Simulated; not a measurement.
Surface energy of relaxed, unreconstructed slabs of hcp Os (J/m²), each level at its own lattice constant:

| face | atoms in the slab | LDA | PBE | PBEsol | r²SCAN |
|---|---|---|---|---|---|
| (0001) | 6 | 3.47 | 2.95 | 3.34 | 3.17 |
| (10-10) | 12 | 4.04 | 3.47 | 3.91 | 3.74 |
| (11-20) | 20 | 4.78 | 4.12 | ? | 4.44 |

Task: Estimate the withheld value from the ratio of PBEsol and PBE on the other faces.

Result: Ratios: (0001) 1.132, (10-10) 1.127; mean 1.130. For the (11-20) face: 4.12 × 1.130 = 4.66 J/m². The run gives 4.62 J/m².

The lowest value belongs to the (0001) face at every level.

Levels without +SOC have no spin–orbit coupling.

The program's density-functional and Hartree–Fock values are scalar-relativistic unless marked +SOC, with PAW data made under PBE.

The program is a quantum-chemistry and plane-wave code.
